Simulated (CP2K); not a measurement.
**SiH2Cl2 (dichlorosilane (DCS)): GFN1-xTB**

Aim: the vertical singlet–triplet gap of SiH2Cl2 (dichlorosilane (DCS)) at GFN1-xTB, from 2 runs. 

Program for the calculation: CP2K 2026.2.

9 further runs of the same task are left out: 7 that didn't finish, 2 set aside as unsound or not needed.

**1. The structure to begin with**

The species is SiH2Cl2 (5 atoms), meant as a singlet with charge 0. As SMILES, `Cl[SiH2]Cl`. Geometry: relaxed at PBE0-D4/def2-TZVP.

Bond lengths: Cl1–Si2 2.040 Å, Si2–Cl3 2.040 Å, Si2–H4 1.476 Å, Si2–H5 1.476 Å. Angles: Cl1–Si2–Cl3 110.1°, Cl1–Si2–H4 108.5°, Cl1–Si2–H5 108.5°, Cl3–Si2–H4 108.5°, Cl3–Si2–H5 108.5°, H4–Si2–H5 112.7°.

**2. The energy at GFN1-xTB**

Input file molecule.xyz:

```xyz
5

Cl    -1.036100    -0.393400     1.609300
Si     0.136800    -0.071700    -0.028900
Cl    -0.799200     1.196800    -1.324000
H      0.352000    -1.362200    -0.711200
H      1.396500     0.556600     0.413400
```

Input file qs.inp:

```
&FORCE_EVAL
  METHOD QS
  &DFT
    ! Quickstep
    &QS
      METHOD XTB
      EPS_DEFAULT 1.0E-10
      &XTB
        GFN_TYPE 1
        CHECK_ATOMIC_CHARGES F
      &END XTB
    &END QS
    &POISSON
      PERIODIC NONE
      POISSON_SOLVER ANALYTIC
    &END POISSON
    &SCF
      SCF_GUESS ATOMIC
      EPS_SCF 1.0E-06
      MAX_SCF 50
      &OT
        MINIMIZER DIIS
        PRECONDITIONER FULL_ALL
      &END OT
      &OUTER_SCF
        EPS_SCF 1.0E-06
        MAX_SCF 5
      &END OUTER_SCF
    &END SCF
    ! extra output
    &PRINT
      &MOMENTS
        PERIODIC F
        REFERENCE COM
        MAX_MOMENT 1
      &END MOMENTS
      &MO_CUBES
        NLUMO 1
        NHOMO -1
        WRITE_CUBE F
      &END MO_CUBES
      &HIRSHFELD OFF
      &END HIRSHFELD
    &END PRINT
  &END DFT
  ! atoms, cell and kinds
  &SUBSYS
    &CELL
      ABC 12.4 12.6 12.9
      PERIODIC NONE
    &END CELL
    &TOPOLOGY
      COORD_FILE_NAME molecule.xyz
      COORD_FILE_FORMAT XYZ
      &CENTER_COORDINATES
      &END CENTER_COORDINATES
    &END TOPOLOGY
  &END SUBSYS
&END FORCE_EVAL

&GLOBAL
  PROJECT_NAME qs
  RUN_TYPE ENERGY
  PRINT_LEVEL MEDIUM
&END GLOBAL
```

Run with:

```bash
$ OMP_NUM_THREADS=1 cp2k.psmp -i qs.inp > qs.out 2>&1
```

Standard output:

```text
CP2K| version string:                                       CP2K version 2026.2
[...]
 GLOBAL| Method name                                                        CP2K
[...]
 GLOBAL| Run type                                                         ENERGY
[...]
                             - Atoms:                                          5
[...]
                             - Spherical basis functions:                     31
[...]
 Number of electrons:                                                         20
[...]
     1 OT DIIS     0.15E+00    0.0     0.01846123       -11.5863957431 -1.16E+01
[...]
     7 OT DIIS     0.15E+00    0.0     0.00000050       -11.5904020703 -1.89E-10
  *** SCF run converged in     7 steps ***
[...]
 TB_DIPOLE| Moment [Debye]          0.56873157      -0.25508245      -0.09288650
 TB_DIPOLE| Derivative [a.u.]       0.00000000       0.00000000       0.00000000
[...]
 ENERGY| Total FORCE_EVAL ( QS ) energy [hartree]            -11.590402070286634
[...]
```

It took 0.38 s on 1 thread of Arm Neoverse V1, shared host.

**3. The triplet**

molecule.xyz is that of step 2.

Input file calc.inp:

```
&GLOBAL
 PROJECT calc
 RUN_TYPE ENERGY
 PRINT_LEVEL MEDIUM
&END

&FORCE_EVAL
 METHOD Quickstep
 &DFT
  MULTIPLICITY 3
  UNRESTRICTED_KOHN_SHAM T
  ! Quickstep
  &QS
   METHOD XTB
   EPS_DEFAULT 1.0E-10
   &XTB
    GFN_TYPE 1
    CHECK_ATOMIC_CHARGES F
   &END
  &END
  ! cluster boundary conditions
  &POISSON
   PERIODIC NONE
   POISSON_SOLVER ANALYTIC
  &END
  ! self-consistent field
  &SCF
   SCF_GUESS ATOMIC
   EPS_SCF 1.0E-06
   MAX_SCF 50
   &OT
    MINIMIZER DIIS
    PRECONDITIONER FULL_ALL
   &END
   &OUTER_SCF
    EPS_SCF 1.0E-06
    MAX_SCF 5
   &END
  &END
  &PRINT
   &MOMENTS
    PERIODIC F
    REFERENCE COM
    MAX_MOMENT 1
   &END
   &MO_CUBES
    NLUMO 1
    NHOMO -1
    WRITE_CUBE F
   &END
   &HIRSHFELD OFF
   &END
  &END
 &END
 ! structure
 &SUBSYS
  ! box in angstrom
  &CELL
   ABC 12.4 12.6 12.9
   PERIODIC NONE
  &END
  &TOPOLOGY
   COORD_FILE_NAME molecule.xyz
   COORD_FILE_FORMAT XYZ
   &CENTER_COORDINATES
   &END
  &END
 &END
&END
```

Run with:

```bash
$ OMP_NUM_THREADS=1 cp2k.psmp -i calc.inp > calc.out 2>&1
```

Standard output:

```text
CP2K| version string:                                       CP2K version 2026.2
[...]
 GLOBAL| Method name                                                        CP2K
[...]
 GLOBAL| Run type                                                         ENERGY
[...]
                             - Atoms:                                          5
[...]
                             - Spherical basis functions:                     31
[...]
 Number of electrons:                                                         11
[...]
     1 OT DIIS     0.15E+00    0.0     0.00595999       -11.3062850790 -1.13E+01
[...]
     9 OT DIIS     0.15E+00    0.0     0.00000008       -11.3096130289 -2.14E-10
  *** SCF run converged in     9 steps ***
[...]
 TB_DIPOLE| Moment [Debye]          0.96046789      -0.43109058      -0.15660576
 TB_DIPOLE| Derivative [a.u.]       0.00000000       0.00000000       0.00000000
[...]
 ENERGY| Total FORCE_EVAL ( QS ) energy [hartree]            -11.309613028854415
[...]
```

Wall time 0.46 s (1 thread of Arm Neoverse V1, shared host).

**4. Summary of results**

At GFN1-xTB:

| quantity | value |
| --- | --- |
| singlet: total energy | -11.59040 Eh |
| singlet: dipole moment (from atomic charges alone) | 0.63 D |
| singlet: HOMO energy | -12.38 eV |
| singlet: dispersion energy | -4.54 kJ/mol |
| triplet: total energy | -11.30961 Eh |
| triplet: dipole moment (from atomic charges alone) | 1.06 D |
| triplet: HOMO energy (highest over α and β) | -4.54 eV |
| triplet: dispersion energy | -4.54 kJ/mol |
| vertical energy of the triplet above the singlet | 7.641 eV |

The method runs without spin polarisation, so open shells lack the exchange term that lowers high spin: such gaps come out too high and can have the wrong sign. At this shape the triplet lies 7.64 eV (176 kcal/mol) above the singlet. The dipole (singlet) comes from point charges on the atoms alone, without atomic dipoles, so it is partial. The dipole (triplet) comes from point charges on the atoms alone, without atomic dipoles, so it is partial.
